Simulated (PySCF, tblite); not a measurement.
# CH₈GeOSi: metal-cation adducts, NMR shifts

What do calculations give for the metal-cation adducts, NMR shifts of CH₈GeOSi (`C[O][GeH2][SiH3]`)?

Programs: tblite 0.8.0 and PySCF 2.14.0, with routines of our own; each step states its level. All values are computed. Atoms count from 0.

## 1. The system as given

12 atoms, charge 0, multiplicity 1; geometry from: start built from the parent or by distance geometry.

## 2. Optimising the geometry with GFN2-xTB

Job settings and geometry (Å):

```
{"job": {"kind": "relax", "xc": "GFN2-xTB", "basis": "xTB"}, "charge": 0, "multiplicity": 1}
C     -1.853700     0.192200    -0.545900
O     -1.263600    -0.964500    -0.097200
Ge     0.138600    -0.494300     0.987400
Si     1.944200     0.100800    -0.338400
H     -2.715200    -0.090800    -1.192500
H     -1.175900     0.812200    -1.151000
H     -2.292500     0.797200     0.289300
H     -0.266800     0.724600     1.883900
H      0.517700    -1.686700     1.893100
H      1.585200     1.223500    -1.171700
H      3.065200     0.451700     0.546400
H      2.319200    -1.067300    -1.155600
```

Started as:

```
> OMP_NUM_THREADS=1 python redox_run.py task.json out
```

One launch serves the whole session: the jobs run in the order shown.

The program printed:

```text
step      E/eV     max force
  0    -379.37579    1.822
  1    -379.44909    0.837
  2    -379.48818    0.660
  3    -379.52993    0.758
  4    -379.56137    0.575
  5    -379.58612    0.384
  6    -379.60425    0.451
  7    -379.62324    0.503
  8    -379.64044    0.433
  9    -379.65070    0.212
 10    -379.65576    0.176
 11    -379.65996    0.220
 12    -379.66538    0.212
 13    -379.67112    0.248
 14    -379.67584    0.181
 15    -379.67892    0.156
 16    -379.68114    0.129
 17    -379.68330    0.139
 18    -379.68571    0.159
 19    -379.68834    0.192
 20    -379.69110    0.168
 21    -379.69384    0.164
 22    -379.69655    0.138
 23    -379.69921    0.119
 24    -379.70153    0.126
 25    -379.70321    0.102
 26    -379.70426    0.075
 27    -379.70494    0.062
 28    -379.70553    0.063
 29    -379.70607    0.062
 30    -379.70653    0.064
 31    -379.70698    0.059
 32    -379.70749    0.074
 33    -379.70803    0.058
 34    -379.70851    0.060
 35    -379.70889    0.046
 36    -379.70921    0.056
 37    -379.70956    0.062
 38    -379.71000    0.078
 39    -379.71048    0.086
 40    -379.71086    0.056
 41    -379.71109    0.032
 42    -379.71120    0.027
 43    -379.71129    0.038
 44    -379.71141    0.041
 45    -379.71152    0.029
 46    -379.71160    0.025
 47    -379.71166    0.030
 48    -379.71174    0.029
 49    -379.71187    0.036
 50    -379.71203    0.041
 51    -379.71217    0.030
 52    -379.71227    0.024
 53    -379.71234    0.029
 54    -379.71243    0.036
 55    -379.71257    0.039
 56    -379.71276    0.042
 57    -379.71298    0.049
 58    -379.71323    0.051
 59    -379.71348    0.040
 60    -379.71371    0.036
 61    -379.71393    0.036
 62    -379.71414    0.041
 63    -379.71437    0.048
 64    -379.71457    0.038
 65    -379.71473    0.043
 66    -379.71487    0.034
 67    -379.71499    0.027
 68    -379.71509    0.027
 69    -379.71516    0.026
 70    -379.71520    0.018
 71    -379.71523    0.010
 72    -379.71525    0.008
```

The steps of the relaxation: (not every step is listed)

```
step  energy from step 0 (eV)  largest force (eV/Å)
   0                   0.0000                1.8220
   1                  -0.0733                0.8371
   2                  -0.1124                0.6599
   3                  -0.1541                0.7581
   4                  -0.1856                0.5749
   5                  -0.2103                0.3843
   6                  -0.2285                0.4509
   7                  -0.2475                0.5031
   8                  -0.2647                0.4327
  13                  -0.2953                0.2482
  18                  -0.3099                0.1589
  23                  -0.3234                0.1190
  28                  -0.3297                0.0629
  33                  -0.3322                0.0578
  38                  -0.3342                0.0775
  43                  -0.3355                0.0378
  48                  -0.3360                0.0286
  53                  -0.3365                0.0290
  58                  -0.3374                0.0513
  63                  -0.3386                0.0482
  67                  -0.3392                0.0272
  68                  -0.3393                0.0273
  69                  -0.3394                0.0257
  70                  -0.3394                0.0181
  71                  -0.3394                0.0105
  72                  -0.3395                0.0081
```

Close pairs (by a distance rule), those that changed most:

```
   bond  before (Å)  after (Å)  change (Å)
 O1–Ge2       1.834      1.779      -0.055
 Ge2–H8       1.545      1.509      -0.036
Ge2–Si3       2.318      2.353      +0.035
 Ge2–H7       1.566      1.533      -0.033
  C0–O1       1.374      1.404      +0.031
  C0–H6       1.121      1.094      -0.027
 Si3–H9       1.444      1.468      +0.024
  C0–H4       1.114      1.092      -0.022
```

The final coordinates are the input of the step that follows.

## 3. Infrared spectrum with GFN2-xTB

Job settings and geometry (Å):

```
{"job": {"kind": "ir", "xc": "GFN2-xTB", "basis": "xTB"}, "charge": 0, "multiplicity": 1}
C     -1.887189     0.216466    -0.610287
O     -1.292902    -0.732549     0.237435
Ge     0.231432    -0.498475     1.123629
Si     1.960152     0.135719    -0.341259
H     -2.696235    -0.284252    -1.145339
H     -1.177819     0.615515    -1.342168
H     -2.306147     1.051854    -0.042385
H     -0.076113     0.494850     2.250451
H      0.234448    -1.849850     1.794063
H      1.551630     1.276886    -1.168958
H      3.135929     0.536799     0.427734
H      2.325210    -0.964333    -1.234971
```

The program printed:

```text
mode    cm-1     km/mol
  1     -26.8      0.38
  2      79.5      1.72
  3      83.4      0.76
  4     132.4     10.27
  5     214.6      5.66
  6     327.4     53.98
  7     352.7      7.60
  8     466.8      7.11
  9     471.5     75.01
 10     482.9     67.59
 11     638.7     20.89
 12     675.1    524.76
 13     764.1    550.05
 14     776.9    209.33
 15     789.0    144.52
 16     854.2     72.50
 17    1066.1    114.47
 18    1135.7      2.98
 19    1146.0      5.74
 20    1420.6      0.47
 21    1489.0      2.41
 22    1493.0      1.86
 23    1748.0    538.72
 24    1936.7    495.57
 25    2220.6    274.12
 26    2257.1    265.64
 27    2280.5    304.73
 28    2913.8     61.27
 29    2934.8     41.95
 30    2974.6     41.11
ZPE 204.277  H(298)-E 229.398  G(298)-E 117.166 kJ/mol  S 376.43 J/(mol K)
```

The strongest bands and the atoms that carry them (share of the mass-weighted mode):

```
cm⁻¹  km/mol                                 atoms
 675   524.8                      H8 50 %, H7 33 %
 764   550.0  H11 28 %, H10 26 %, H8 16 %, H9 12 %
 777   209.3           H11 40 %, H10 33 %, H9 20 %
1748   538.7                               H7 95 %
1937   495.6                               H8 95 %
2221   274.1                               H9 97 %
2257   265.6                              H11 95 %
2280   304.7                              H10 95 %
```

## 4. Optimising the geometry at PBE0-D3(BJ)/def2-SVP

The job, as its differences from that of step 3:

```diff
@@ -1,2 +1,2 @@
-{"job": {"kind": "ir", "xc": "GFN2-xTB", "basis": "xTB"}, "charge": 0, "multiplicity": 1}
+{"job": {"xc": "PBE0", "basis": "def2-SVP", "d3": "d3bj", "grid": 1, "kind": "geom"}, "charge": 0, "multiplicity": 1}
 C     -1.887189     0.216466    -0.610287
```

The program printed:

```text
step   0  E = -2483.67270957  max force = 0.015174
step   1  E = -2483.67790841  max force = 0.009013
step   2  E = -2483.67847549  max force = 0.001922
step   3  E = -2483.67855116  max force = 0.000766
step   4  E = -2483.67858377  max force = 0.000365
step   5  E = -2483.67859453  max force = 0.000347
optimisation converged
```

Run time: 56 s. Hardware: 1 thread of Arm Neoverse N1, shared host; peak memory 0.47 GiB.

Step by step:

```
step  energy from step 0 (eV)  largest force component (eV/Å)
   0                   0.0000                          0.7803
   1                  -0.1415                          0.4635
   2                  -0.1569                          0.0988
   3                  -0.1590                          0.0394
   4                  -0.1598                          0.0188
   5                  -0.1601                          0.0178
```

Close pairs (by a distance rule), those that changed most:

```
   bond  before (Å)  after (Å)  change (Å)
Ge2–Si3       2.353      2.392      +0.039
Si3–H10       1.461      1.495      +0.034
Si3–H11       1.464      1.494      +0.030
 Ge2–H8       1.509      1.537      +0.028
 Si3–H9       1.468      1.495      +0.027
 Ge2–H7       1.533      1.549      +0.015
  C0–H6       1.094      1.108      +0.015
  C0–H5       1.095      1.108      +0.014
```

The end geometry stands in the next job.

```
                         at the end point                value
  point group (found at 0.08 Å tolerance)                   C1
rotational constants (GHz, main isotopes)  4.932, 2.256, 1.680
                        dipole moment (D)                 1.17
```

## 5. Single point (CH8GeOSi): M06-2X/def2-TZVP

Geometry: PBE0-D3(BJ)/def2-SVP.

Job settings and geometry (Å):

```
{"job": {"kind": "sp", "xc": "M06-2X", "basis": "def2-TZVP", "grid": 3}, "charge": 0, "multiplicity": 1}
C     -1.907284     0.171958    -0.570314
O     -1.282912    -0.861792     0.131256
Ge     0.183279    -0.513272     1.098255
Si     1.962507     0.160072    -0.351850
H     -2.818647    -0.225852    -1.044920
H     -1.270037     0.593065    -1.373574
H     -2.211877     1.011499     0.086031
H     -0.166033     0.594649     2.122221
H      0.475653    -1.837077     1.821847
H      1.579659     1.383884    -1.119983
H      3.180897     0.465024     0.459542
H      2.276382    -0.939136    -1.313086
```

The program printed:

```text
coarse grid: 43968 points
cycle   1  E = -2484.5254966262  dE = -5.311e-01  |g| = 7.268e-01  |ddm| = 2.395e+00
cycle   2  E = -2484.4594111858  dE =  6.609e-02  |g| = 9.763e-01  |ddm| = 8.884e-01
cycle   3  E = -2484.6103778656  dE = -1.510e-01  |g| = 9.297e-02  |ddm| = 5.681e-01
cycle   4  E = -2484.6115332336  dE = -1.155e-03  |g| = 3.910e-02  |ddm| = 6.412e-02
cycle   5  E = -2484.6117104048  dE = -1.772e-04  |g| = 4.920e-03  |ddm| = 2.434e-02
cycle   6  E = -2484.6117156430  dE = -5.238e-06  |g| = 1.183e-03  |ddm| = 4.694e-03
final grid: 146488 points
cycle   7  E = -2484.6120683021  dE = -1.130e-05  |g| = 1.913e-03  |ddm| = 1.083e-02
cycle   8  E = -2484.6120685468  dE = -2.447e-07  |g| = 1.785e-03  |ddm| = 2.090e-03
cycle   9  E = -2484.6120689422  dE = -3.954e-07  |g| = 3.499e-04  |ddm| = 9.135e-04
cycle  10  E = -2484.6120689648  dE = -2.259e-08  |g| = 1.515e-04  |ddm| = 2.845e-04
cycle  11  E = -2484.6120689693  dE = -4.504e-09  |g| = 3.707e-05  |ddm| = 1.153e-04
converged SCF energy = -2484.6120689693
```

Run time: 34 s. Hardware: 1 thread of Arm Neoverse N1, shared host; peak memory 0.67 GiB.

## 6. Relaxing the molecule with GFN2-xTB

This step treats CH8GeMgOSi (+2), `C[O][GeH2][SiH3].[Mg+2]`.

Job settings and geometry (Å):

```
{"job": {"kind": "relax", "xc": "GFN2-xTB", "basis": "xTB"}, "charge": 2, "multiplicity": 1}
C     -1.891000     0.165800    -0.575600
O     -1.293600    -0.853100     0.108200
Ge     0.200700    -0.520900     1.101400
Si     1.960000     0.174700    -0.372500
H     -2.821900    -0.229700    -1.033600
H     -1.281000     0.591300    -1.382400
H     -2.211500     1.017300     0.075000
H     -0.154600     0.603700     2.127200
H      0.484700    -1.843900     1.820600
H      1.570300     1.381200    -1.114700
H      3.174000     0.461100     0.452700
H      2.267900    -0.945800    -1.313200
Mg    -2.096900    -2.866000     0.378800
```

The program printed:

```text
step      E/eV     max force
  0    -366.57492    2.716
  1    -366.78324    1.809
  2    -366.90426    1.159
  3    -367.00271    0.914
  4    -367.07201    0.752
  5    -367.12154    0.526
  6    -367.14295    0.368
  7    -367.15854    0.344
  8    -367.17025    0.409
  9    -367.18470    0.358
 10    -367.20149    0.509
 11    -367.22022    0.561
 12    -367.23695    0.456
 13    -367.24871    0.298
 14    -367.25536    0.194
 15    -367.25982    0.171
 16    -367.26363    0.222
 17    -367.26800    0.221
 18    -367.27230    0.200
 19    -367.27598    0.207
 20    -367.27898    0.221
 21    -367.28148    0.180
 22    -367.28344    0.119
 23    -367.28474    0.109
 24    -367.28562    0.089
 25    -367.28664    0.113
 26    -367.28816    0.139
 27    -367.28989    0.129
 28    -367.29109    0.101
 29    -367.29174    0.088
 30    -367.29222    0.064
 31    -367.29268    0.068
 32    -367.29306    0.056
 33    -367.29330    0.038
 34    -367.29348    0.048
 35    -367.29369    0.048
 36    -367.29395    0.046
 37    -367.29421    0.049
 38    -367.29445    0.046
 39    -367.29473    0.048
 40    -367.29509    0.057
 41    -367.29547    0.059
 42    -367.29573    0.040
 43    -367.29588    0.031
 44    -367.29600    0.029
 45    -367.29613    0.042
 46    -367.29628    0.053
 47    -367.29647    0.048
 48    -367.29667    0.038
 49    -367.29691    0.043
 50    -367.29716    0.045
 51    -367.29742    0.055
 52    -367.29769    0.054
 53    -367.29797    0.046
 54    -367.29824    0.046
 55    -367.29849    0.058
 56    -367.29878    0.057
 57    -367.29914    0.070
 58    -367.29956    0.074
 59    -367.30000    0.052
 60    -367.30041    0.055
 61    -367.30078    0.049
 62    -367.30106    0.041
 63    -367.30122    0.031
 64    -367.30131    0.032
 65    -367.30143    0.033
 66    -367.30161    0.049
 67    -367.30187    0.062
 68    -367.30210    0.047
 69    -367.30226    0.027
 70    -367.30236    0.028
 71    -367.30249    0.034
 72    -367.30267    0.049
 73    -367.30288    0.049
 74    -367.30309    0.041
 75    -367.30330    0.057
 76    -367.30351    0.053
 77    -367.30373    0.037
 78    -367.30390    0.032
 79    -367.30405    0.036
 80    -367.30423    0.045
 81    -367.30453    0.047
 82    -367.30501    0.055
 83    -367.30561    0.059
 84    -367.30608    0.050
 85    -367.30637    0.033
 86    -367.30654    0.027
 87    -367.30662    0.033
 88    -367.30668    0.024
 89    -367.30676    0.023
 90    -367.30686    0.024
 91    -367.30698    0.032
 92    -367.30711    0.040
 93    -367.30731    0.045
 94    -367.30765    0.048
 95    -367.30818    0.081
 96    -367.30877    0.086
 97    -367.30919    0.053
 98    -367.30935    0.040
 99    -367.30944    0.044
100    -367.30957    0.043
101    -367.31008    0.037
102    -367.31046    0.033
103    -367.31071    0.025
104    -367.31080    0.020
105    -367.31085    0.020
106    -367.31090    0.020
107    -367.31096    0.021
108    -367.31104    0.022
109    -367.31118    0.041
110    -367.31142    0.058
111    -367.31196    0.079
112    -367.31260    0.076
113    -367.31320    0.098
114    -367.31359    0.105
115    -367.31371    0.058
116    -367.31439    0.046
117    -367.31458    0.040
118    -367.31479    0.031
119    -367.31508    0.036
120    -367.31541    0.044
121    -367.31573    0.051
122    -367.31621    0.068
123    -367.31662    0.062
124    -367.31702    0.034
125    -367.31735    0.052
126    -367.31787    0.082
127    -367.31863    0.130
128    -367.31976    0.158
129    -367.32166    0.133
130    -367.32340    0.083
131    -367.32179    0.205
132    -367.32456    0.124
133    -367.32518    0.071
134    -367.32578    0.056
135    -367.32587    0.151
136    -367.32701    0.041
137    -367.32735    0.037
138    -367.32787    0.043
139    -367.32803    0.042
140    -367.32829    0.035
141    -367.32848    0.038
142    -367.32860    0.028
143    -367.32875    0.035
144    -367.32892    0.027
145    -367.32909    0.033
146    -367.32930    0.046
147    -367.32962    0.052
148    -367.33001    0.035
149    -367.33035    0.041
150    -367.33058    0.036
151    -367.33077    0.035
152    -367.33100    0.036
153    -367.33133    0.033
154    -367.33165    0.030
155    -367.33191    0.028
156    -367.33204    0.025
157    -367.33214    0.030
158    -367.33224    0.027
159    -367.33243    0.027
160    -367.33254    0.028
161    -367.33273    0.032
162    -367.33293    0.037
163    -367.33326    0.042
164    -367.33373    0.042
165    -367.33440    0.057
166    -367.33521    0.069
167    -367.33612    0.074
168    -367.33690    0.073
169    -367.33748    0.070
170    -367.33781    0.066
171    -367.33820    0.053
172    -367.33849    0.034
173    -367.33880    0.027
174    -367.33882    0.056
175    -367.33906    0.022
176    -367.33917    0.019
177    -367.33930    0.021
178    -367.33937    0.026
179    -367.33945    0.024
180    -367.33950    0.017
181    -367.33956    0.021
182    -367.33962    0.022
183    -367.33969    0.021
184    -367.33968    0.020
185    -367.33975    0.011
186    -367.33978    0.009
```

The steps of the relaxation: (not every step is listed)

```
step  energy from step 0 (eV)  largest force (eV/Å)
   0                   0.0000                2.7157
   1                  -0.2083                1.8093
   2                  -0.3293                1.1591
   3                  -0.4278                0.9143
   4                  -0.4971                0.7520
   5                  -0.5466                0.5257
   6                  -0.5680                0.3678
   7                  -0.5836                0.3436
   8                  -0.5953                0.4091
  25                  -0.7117                0.1131
  42                  -0.7208                0.0398
  59                  -0.7251                0.0517
  76                  -0.7286                0.0529
  93                  -0.7324                0.0445
 110                  -0.7365                0.0578
 127                  -0.7437                0.1298
 144                  -0.7540                0.0271
 161                  -0.7578                0.0320
 178                  -0.7644                0.0258
 181                  -0.7646                0.0208
 182                  -0.7647                0.0220
 183                  -0.7648                0.0205
 184                  -0.7648                0.0195
 185                  -0.7648                0.0114
 186                  -0.7649                0.0090
```

Distances of close pairs at the start and the end, largest changes first:

```
   bond  before (Å)  after (Å)  change (Å)
Ge2–Si3       2.398      2.831      +0.433
O1–Mg12       2.184      2.013      -0.171
 O1–Ge2       1.825      1.931      +0.106
  C0–O1       1.365      1.452      +0.088
Si3–H10       1.496      1.468      -0.028
 Ge2–H8       1.532      1.558      +0.025
  C0–H6       1.119      1.099      -0.019
Si3–H11       1.495      1.476      -0.019
```

The final coordinates are the input of the step that follows.

## 7. Infrared spectrum with GFN2-xTB

Job settings and geometry (Å):

```
{"job": {"kind": "ir", "xc": "GFN2-xTB", "basis": "xTB"}, "charge": 2, "multiplicity": 1}
C     -1.847497     0.058893    -0.503774
O     -1.047496    -0.957807     0.156375
Ge     0.256998    -0.238850     1.384809
Si     2.119001     0.127605    -0.715907
H     -2.045377    -0.257599    -1.539115
H     -1.300441     1.009200    -0.517727
H     -2.796788     0.221367     0.026447
H     -0.516326     0.847149     2.197100
H      0.576718    -1.457563     2.301078
H      1.735486     1.523833    -0.993268
H      3.299332    -0.170611     0.104461
H      1.585962    -0.911503    -1.619327
Mg    -2.112453    -2.658479    -0.008992
```

The program printed:

```text
mode    cm-1     km/mol
  1      26.3      3.08
  2      51.7      3.28
  3      53.9      2.03
  4     109.0     12.27
  5     128.3     24.92
  6     141.1      8.38
  7     158.0      4.91
  8     216.6     13.00
  9     242.5      6.08
 10     256.1      9.58
 11     317.5      2.34
 12     337.8      7.24
 13     345.2      5.26
 14     462.0     19.85
 15     529.6     76.55
 16     647.5    118.44
 17     670.0    126.60
 18     685.3    306.56
 19     744.6    187.13
 20     939.7     28.75
 21    1069.6      6.00
 22    1078.3      8.58
 23    1380.6     43.47
 24    1396.6     33.74
 25    1416.6     19.31
 26    1539.4     86.55
 27    1665.0    219.41
 28    2168.7     96.39
 29    2192.1     63.27
 30    2245.3     45.93
 31    2867.2     18.60
 32    2881.2     14.27
 33    2914.4      8.01
ZPE 190.672  H(298)-E 224.076  G(298)-E 92.843 kJ/mol  S 440.16 J/(mol K)
```

The strongest bands and the atoms that carry them (share of the mass-weighted mode):

```
cm⁻¹  km/mol                                 atoms
 530    76.5                      H7 59 %, H8 31 %
 648   118.4                     H10 51 %, H9 41 %
 670   126.6           H11 62 %, H9 23 %, H10 10 %
 685   306.6  H9 21 %, H10 20 %, H11 19 %, H8 17 %
 745   187.1   H7 32 %, H8 32 %, H9 11 %, H10 10 %
1539    86.5                      H7 56 %, H8 43 %
1665   219.4                      H8 56 %, H7 42 %
2169    96.4                     H11 85 %, H9 10 %
```

[end of part 1 of 4]
